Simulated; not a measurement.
in.yaml

```yaml
crystal:
  periodic: [false, false, false]
  atoms:
    - {symbol: Al, position_ang: [-0.292827, 0.000000, 0.473237]}
    - {symbol: C, position_ang: [0.619095, 0.000000, -1.220387]}
    - {symbol: H, position_ang: [0.461500, 0.000000, 1.874174]}
basis:
  gaussian: {orbitals: "6-31G*", point_charges: [{charge: -0.50, position_ang: [5.369, 0.658, -0.605]}]}
magnetization: {spin_polarized: false}
correlation: {method: ccsd, electrons: outside_noble_gas}
accuracy: high
scf: {lower_state_search: light}
frozen_core: true
output: {forces: true}
```

```sh
$ dft run in.yaml --threads 1 --pin off --events-out ev --progress --plain --max-ram 2393MiB
```

One thing in this input was set wrong on purpose, beside settings that are merely unusual. What is the gravest fault, and what does the program do?

Unknown input key. How the run ends: refused.
```
Error: YAML parse error: error: line 13 column 1: unknown field `frozen_core`, expected one of crystal, accuracy, basis, kpoints, hamiltonian, magnetization, projection, total_charge, correlation, batch, efield, external_charges, scf, relax, neb, saddle, md, ramp, phonons, dielectric, real_time, elastic, magnetic_configurations, gw, evaluate, workflow, output, checkpoint, execution
  --> <input>:13:1
   |
11 | accuracy: high
12 | scf: {lower_state_search: light}
13 | frozen_core: true
   | ^ unknown field `frozen_core`, expected one of crystal, accuracy, basis, kpoints, hamiltonian, magnetization, projection, total_charge, correlation, batch, efield, external_charges, scf, relax, neb, saddle, md, ramp, phonons, dielectric, real_time, elastic, magnetic_configurations, gw, evaluate, workflow, output, checkpoint, execution
14 | output: {forces: true}
   |
```

Time and hardware: the CCSD/6-31G* run behind this (3 atoms in its input) lasted 0.03 s of wall time on one thread of AMD EPYC 9R14. The host was shared, and the program was a development build.
